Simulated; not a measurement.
How the surface energy of the (100) face of fcc Ca moves with the method

No measured value is used here.

```tsv
level (code)	value (J/m²)
LDA	0.54
PBE	___
r²SCAN	0.49
```

Problem. Complete the blanks.

Solution. 
- PBE, value (J/m²): 0.46

Computed faces are unreconstructed. Each level is taken at its own relaxed cell. The program's density-functional and Hartree–Fock values are scalar-relativistic unless marked +SOC, with PAW data made under PBE.
